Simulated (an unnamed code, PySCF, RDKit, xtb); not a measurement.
# Solving CP, step by step, part 2 of 2

Task: start from the formula CP (odd number of electrons), draw up candidate structures, narrow them down in stages, and characterise the one that lies lowest at 298.15 K.

xtb, the unnamed code and PySCF; isolated molecules.

### Step 11. Density, orbitals and dipole (PBE0/def2-TZVPD)

input.yaml

```yaml
crystal:
  periodic: [false, false, false]
  atoms:
    - {symbol: C, position_ang: [0.000000, 0.000000, -0.779511]}
    - {symbol: P, position_ang: [0.000000, 0.000000, 0.779511]}
basis:
  gaussian: {orbitals: def2-TZVPD}
output: {forces: true, orbitals: {seedname: orbitals}}
hamiltonian: {xc: pbe0}
magnetization: {spin_polarized: true, initial_magnetization: 1}
```

Launch:

```
$ dft run input.yaml --threads 1 --pin off --max-ram 2610MiB --events-out events.jsonl --progress --plain --runs-dir runs
```

Output, cut to the lines that bear on the results:

```text
Warning: RAYON_NUM_THREADS=1 ignored (pool sized by the plan → 1); use --threads N
Functional definition: PBE0
  name "PBE0"
[...]
466 factors; their error is unknown
[...]
mean field -10316.83639039 eV, -379.1367443438 hartree, gradient 3.7e-5 eV, S^2 0.811137; 3 other end points of the search recorded, 0 dependent functions left out
[...]
reference -10316.83641300 eV, -379.1367451749 hartree; 11, 10 occupied and 69, 70 virtual orbitals, 466 factors
Total energy: -10316.83641300 eV, -379.1367451749 hartree
Atom 0 at     0.000000     0.000000    -0.779511 Å, force     0.000000     0.000000     0.497193 eV/Å
Atom 1 at     0.000000     0.000000     0.779511 Å, force    -0.000000    -0.000000    -0.497193 eV/Å
Dipole moment:    -0.000000    -0.000000     0.196790 e Å
```

Run time: 3.9 s. Hardware: 1 thread of Arm Neoverse N1, shared host.

### Step 12. Frequencies after a tight-binding relaxation (GFN2-xTB)

start.xyz

```xyz
2
c502
C      0.000000     0.000000    -0.779511
P      0.000000     0.000000     0.779511
```

Launch:

```
$ xtb start.xyz --gfn 2 --ohess tight --uhf 1
```

Output, cut to the lines that bear on the results:

```text
* xtb version 6.7.1
[...]
          :  # basis functions                  14          :
[...]
          :  # electrons                         9          :
[...]
          :  Hamiltonian                  GFN2-xTB          :
[...]
          :  net charge                          0          :
          :  unpaired electrons                  1          :
[...]
   *** convergence criteria satisfied after 13 iterations ***
[...]
   *** GEOMETRY OPTIMIZATION CONVERGED AFTER 4 ITERATIONS ***
[...]
   *** convergence criteria satisfied after 3 iterations ***
[...]
         ::                     SUMMARY                     ::
         :::::::::::::::::::::::::::::::::::::::::::::::::::::
         :: total energy              -4.467406038244 Eh    ::
         :: gradient norm              0.000021371950 Eh/a0 ::
         :: HOMO-LUMO gap              3.428466700549 eV    ::
         ::.................................................::
         :: SCC energy                -4.537071547133 Eh    ::
         :: -> isotropic ES           -0.004594609017 Eh    ::
         :: -> anisotropic ES          0.001448693209 Eh    ::
         :: -> anisotropic XC          0.001470192326 Eh    ::
         :: -> dispersion             -0.000660020553 Eh    ::
         :: repulsion energy           0.069665508889 Eh    ::
         :: add. restraining           0.000000000000 Eh    ::
         :: total charge               0.000000000394 e     ::
         :::::::::::::::::::::::::::::::::::::::::::::::::::::
[...]
         5        1.0002           -0.3987866             -10.8515 (HOMO)
         6                         -0.2727927              -7.4231 (LUMO)
[...]
     #   Z          covCN         q      C6AA      α(0)
     1   6          0.929    -0.103    38.816    10.436
     2  15          0.929     0.103   181.838    25.062
[...]
molecular dipole:
                 x           y           z       tot (Debye)
 q only:        0.000       0.000       0.302
   full:        0.000       0.000       0.141       0.358
molecular quadrupole (traceless):
[...]
          | TOTAL ENERGY               -4.467406038268 Eh   |
          | TOTAL ENTHALPY             -4.460736054579 Eh   |
          | TOTAL FREE ENERGY          -4.484600740497 Eh   |
          | GRADIENT NORM               0.000020876102 Eh/α |
[...]
```

### Step 13. Electronic excitations (TD-CAM-B3LYP/def2-SVPD)

calc.py

```python
from pyscf import gto, dft, tdscf

mol = gto.M(
    atom=[
    ('C', (0.000000, 0.000000, -0.779511)),
    ('P', (0.000000, 0.000000, 0.779511)),
],
    max_memory=1860,
    verbose=3,
    basis='def2-svpd',
    spin=1,
)

mf = dft.UKS(mol)
mf.xc = 'cam-b3lyp'
mf = mf.density_fit(auxbasis='def2-universal-jkfit')
mf.grids.level = 2
mf.max_cycle = 100
mf.kernel()
if not mf.converged:
    mf = mf.newton().run(mf.mo_coeff, mf.mo_occ)

etot = mf.e_tot
print('E = %.10f Eh' % etot)

td = tdscf.TDA(mf)
td.nstates = 5
td.kernel()
td.analyze()
roots = td.e * 27.211386
osc = td.oscillator_strength()
print('state   eV      nm      f')
for i, (w, f) in enumerate(zip(roots, osc), 1):
    print('%3d %9.4f %8.1f %9.5f' % (i, w, 1239.842 / w, f))
```

Launch:

```
$ OMP_NUM_THREADS=1 python calc.py
```

Output:

```text
WARN: HOMO -0.262346465652548 >= LUMO -0.262346465652547

converged SCF energy = -379.13756742226  <S^2> = 0.81309575  2S+1 = 2.0621307
E = -379.1375674223 Eh
Excitation energies (eV)
[1.05207103 1.05207103 3.41954667 3.86314098 3.86314444]

** Excitation energies and oscillator strengths **
state   eV      nm      f
  1    1.0521   1178.5   0.00200
  2    1.0521   1178.5   0.00200
  3    3.4195    362.6   0.00156
  4    3.8631    320.9   0.00000
  5    3.8631    320.9   0.00000
```

The roots found:

| excited state | energy (eV) | strength |
| --- | --- | --- |
| 1 | 1.052 | 0.0020 |
| 2 | 1.052 | 0.0020 |
| 3 | 3.420 | 0.0016 |
| 4 | 3.863 | 0.0000 |
| 5 | 3.863 | 0.0000 |

### Step 14. The cation at the same geometry (PBE0/def2-TZVPD)

input.yaml

```yaml
basis:
  gaussian: {orbitals: def2-TZVPD}
crystal:
  periodic: [false, false, false]
  atoms:
    - {symbol: C, position_ang: [0.000000, 0.000000, -0.779511]}
    - {symbol: P, position_ang: [0.000000, 0.000000, 0.779511]}
hamiltonian: {xc: pbe0}
total_charge: 1
```

Launch:

```
$ dft run input.yaml --threads 1 --pin off --max-ram 2610MiB --events-out events.jsonl --progress --plain --runs-dir runs
```

Output:

```text
Warning: RAYON_NUM_THREADS=1 ignored (pool sized by the plan → 1); use --threads N
Functional definition: PBE0
  name "PBE0"
  parameter a = 0.25
  parameter kappa = 0.804
  parameter beta = 0.06672455060314922
  exchange = (1 - a)*pbe_x(kappa = kappa, mu = beta*pi^2/3) + a*exact_x
  correlation = pbe_c(beta = beta)
466 factors; their error is unknown
mean field evaluation 1: about -10293.1437 eV, gradient 6.7e1 eV
mean field evaluation 2: about -10238.7836 eV, gradient 1.2e2 eV
mean field evaluation 4: about -10303.9664 eV, gradient 1.4e1 eV
mean field evaluation 8: about -10304.5119 eV, gradient 1.2e-2 eV
mean field evaluation 16: about -10304.5463 eV, gradient 1.7e-5 eV
mean field -10304.54630226 eV, -378.6850919356 hartree, gradient 8.1e-6 eV, S^2 0.000000; 1 other end points of the search recorded, 0 dependent functions left out
reference -10304.54632237 eV, -378.6850926749 hartree; 10, 10 occupied and 70, 70 virtual orbitals, 466 factors
Total energy: -10304.54632237 eV, -378.6850926749 hartree
```

Run time: 2.7 s. Hardware: 1 thread of Arm Neoverse N1, shared host.

Difference from the parent: 12.29 eV. Only this spin of the product was run; a higher spin can lie lower.

### Step 15. The anion at the same geometry (PBE0/def2-TZVPD)

input.yaml

```yaml
crystal:
  periodic: [false, false, false]
  atoms:
    - {symbol: C, position_ang: [0.000000, 0.000000, -0.779511]}
    - {symbol: P, position_ang: [0.000000, 0.000000, 0.779511]}
basis:
  gaussian: {orbitals: def2-TZVPD}
total_charge: -1
hamiltonian: {xc: pbe0}
scf: {lower_state_search: "off"}
```

Launch:

```
$ dft run input.yaml --threads 1 --pin off --max-ram 2610MiB --events-out events.jsonl --progress --plain --runs-dir runs
```

Output, cut to the lines that bear on the results:

```text
Warning: RAYON_NUM_THREADS=1 ignored (pool sized by the plan → 1); use --threads N
Functional definition: PBE0
  name "PBE0"
[...]
466 factors; their error is unknown
[...]
mean field -10319.53031815 eV, -379.2357443631 hartree, gradient 4.2e-6 eV, S^2 0.000000; 0 other end points of the search recorded, 0 dependent functions left out
reference -10319.53034060 eV, -379.2357451881 hartree; 11, 11 occupied and 69, 69 virtual orbitals, 466 factors
Total energy: -10319.53034060 eV, -379.2357451881 hartree
Checks for a lower state left out: stability, starts, cluster_reference, orbital_swaps, neighbouring_geometries, increment
```

Wall time 0.81 s (1 thread of Arm Neoverse N1, shared host).

Parent less the species with the added electron: 2.69 eV.

### Step 16. Polarisability (PBE0/def2-SVPD)

job.py

```python
import numpy
from pyscf import gto, dft
from pyscf.prop.polarizability import uks

mol = gto.Mole()
mol.atom = '''
C      0.000000     0.000000    -0.779511
P      0.000000     0.000000     0.779511
'''
mol.max_memory = 1860
mol.spin = 1
mol.verbose = 3
mol.basis = 'def2-svpd'
mol.charge = 0
mol.build()

mf = dft.UKS(mol)
mf.xc = 'pbe0'
mf = mf.density_fit(auxbasis='def2-universal-jkfit')
mf.max_cycle = 100
mf.grids.level = 3
mf.kernel()
if not mf.converged:
    mf = mf.newton().run(mf.mo_coeff, mf.mo_occ)

e_tot = mf.e_tot
print('E(%s) = %.9f' % ('PBE0', e_tot))
pol = uks.Polarizability(mf)
alpha = pol.polarizability()
print('isotropic polarizability %.4f bohr^3' % (numpy.trace(alpha) / 3))
alpha_w = pol.polarizability_with_freq(freq=0.0773)
```

Launch:

```
$ OMP_NUM_THREADS=1 python job.py
```

Output:

```text
WARN: HOMO -0.26801247734595 >= LUMO -0.268012477345951

converged SCF energy = -378.978129634928  <S^2> = 0.8159585  2S+1 = 2.0649053
E(PBE0) = -378.978129635
isotropic polarizability 34.8664 bohr^3
```

### Step 17. The quartet at the same geometry (PBE0/def2-TZVPD)

input.yaml

```yaml
crystal:
  periodic: [false, false, false]
  atoms:
    - {symbol: C, position_ang: [0.000000, 0.000000, -0.779511]}
    - {symbol: P, position_ang: [0.000000, 0.000000, 0.779511]}
basis:
  gaussian:
    orbitals: def2-TZVPD
magnetization:
  spin_polarized: true
  initial_magnetization: 3
hamiltonian:
  xc: pbe0
```

Launch:

```
$ dft run input.yaml --threads 1 --pin off --max-ram 2610MiB --events-out events.jsonl --progress --plain --runs-dir runs
```

Output:

```text
Warning: RAYON_NUM_THREADS=1 ignored (pool sized by the plan → 1); use --threads N
Functional definition: PBE0
  name "PBE0"
  parameter a = 0.25
  parameter kappa = 0.804
  parameter beta = 0.06672455060314922
  exchange = (1 - a)*pbe_x(kappa = kappa, mu = beta*pi^2/3) + a*exact_x
  correlation = pbe_c(beta = beta)
466 factors; their error is unknown
mean field evaluation 1: about -10310.6108 eV, gradient 2.3e1 eV
mean field evaluation 2: about -10304.1036 eV, gradient 3.7e1 eV
mean field evaluation 4: about -10313.6447 eV, gradient 1.9e0 eV
mean field evaluation 8: about -10313.6793 eV, gradient 1.1e-1 eV
mean field evaluation 16: about -10313.7132 eV, gradient 1.9e-4 eV
mean field -10313.71316535 eV, -379.0219679408 hartree, gradient 3.9e-5 eV, S^2 3.779764; 3 other end points of the search recorded, 0 dependent functions left out
reference -10313.71318890 eV, -379.0219688061 hartree; 12, 9 occupied and 68, 71 virtual orbitals, 466 factors
Total energy: -10313.71318890 eV, -379.0219688061 hartree
```

Run time: 3.3 s. Hardware: 1 thread of Arm Neoverse N1, shared host.

It lies 3.12 eV above the doublet.

### Step 18. Stability of the SCF solution (PBE0/def2-SVP)

job.py

```python
from pyscf import gto, dft

mol = gto.M(
    atom='''
C      0.000000     0.000000    -0.779511
P      0.000000     0.000000     0.779511
''',
    spin=1,
    max_memory=1860,
    verbose=3,
    basis='def2-svp',
)

ks = dft.UKS(mol, xc='pbe0')
ks = ks.density_fit(auxbasis='def2-universal-jkfit')
ks.max_cycle = 100
ks.grids.level = 3
ks.kernel()
if not ks.converged:
    ks = ks.newton().run(ks.mo_coeff, ks.mo_occ)

e_tot = ks.e_tot
print('E(%s) = %.9f' % ('PBE0', e_tot))
mo_i, mo_e, stable_i, stable_e = ks.stability(internal=True, external=True, return_status=True)
print('stable: internal', stable_i, 'external', stable_e)
```

Launch:

```
$ OMP_NUM_THREADS=1 python job.py
```

Output:

```text
WARN: HOMO -0.267947835281507 >= LUMO -0.267947835281506

converged SCF energy = -378.975986108308  <S^2> = 0.81712038  2S+1 = 2.0660304
E(PBE0) = -378.975986108
<class 'pyscf.df.df_jk.DFUKS'> wavefunction is stable in the internal stability analysis
<class 'pyscf.df.df_jk.DFUKS'> wavefunction is stable in the real -> complex stability analysis
<class 'pyscf.df.df_jk.DFUKS'> wavefunction has an UHF/UKS -> GHF/GKS instability
stable: internal True external False
```

The stability test raises a flag; for an open shell a flag towards a general spinor solution can be the free rotation of the spin.

### Step 19. Outcome

The summary covers parts 1 to 2.

| quantity | value |
| --- | --- |
| lowest structure found | [C]#P, doublet, C∞v |
| funnel | 3 starts, 1 minima at GFN2-xTB, 1 screening runs, 1 relaxed, 1 ranked |
| harmonic wavenumbers, lowest and highest (PBE0-D3(BJ)/def2-SVP) | 1313 and 1313 cm⁻¹ |
| rotational constants, same geometry | 0.8014 cm⁻¹ |
| dipole moment (PBE0/def2-TZVPD) | 0.95 D |
| HOMO energy (highest over α and β) (PBE0/def2-TZVPD) | -8.24 eV |
| LUMO energy (lowest over α and β) (PBE0/def2-TZVPD) | -4.51 eV |
| lowest excitation (TD-CAM-B3LYP/def2-SVPD) | 1.05 eV (f = 0.002) |
| vertical ionisation energy (to the singlet cation) | 12.29 eV |
| vertical electron affinity | 2.69 eV |
| vertical quartet less doublet | +3.12 eV |

The search ends on `[C]#P`. A large T1 diagnostic among the finalists warns that one reference determinant may not suffice. It concerns: the winner. The stability test raises a flag; for an open shell a flag towards a general spinor solution can be the free rotation of the spin. Two atoms have one connectivity; only another electronic state could lie lower.
